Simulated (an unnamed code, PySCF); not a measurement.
Molecule: C2H8PSi, charge 0, multiplicity 2. It need not be the lowest isomer of its formula. SMILES: C[Si](C)P
Coordinates optimised at B3LYP-D3(BJ)/def2-TZVP (unnamed code):
```
Si
C 1 1.8846
H 2 1.0906 1 111.28
H 2 1.0918 3 108.33 1 -122.19
H 2 1.0950 3 108.01 4 -116.50
C 1 1.8859 2 110.36 3 -179.51
H 6 1.0903 1 111.30 2 179.67
H 6 1.0922 7 108.38 1 122.33
H 6 1.0948 7 108.06 8 116.92
P 1 2.2735 2 108.74 3 54.58
H 10 1.4188 1 94.40 2 176.75
H 10 1.4247 11 93.40 1 95.68
```
Charge 0, spin multiplicity 2.


Quantity: enthalpy of formation at 298 K (from the atomisation energy, B3LYP-D3(BJ)/def2-TZVP harmonic zero-point and thermal terms from PySCF, and the atoms' enthalpies of formation in the G2/97 table, which holds older values for B and Si; no spin-orbit terms, and no core term in the frozen-core levels), in eV. Cores are frozen in the correlated levels unless marked. Open shells are spin-unrestricted. No spin-orbit coupling. Non-relativistic. The coupled-cluster limit lacks core correlation, which all-electron functionals hold. Basis-set limits of correlation are two-point, X^-3; Hartree-Fock from the larger set.

```json
[
 {"level": "r2SCANh-D4/def2-TZVPD", "program": "unnamed code + dftd4", "enthalpy of formation at 298 K (eV)": "0.66"}
]
```

What does CCSD(T)/CBS(cc-pV(T+d)Z,cc-pV(Q+d)Z) (unnamed code) give?

0.73 eV
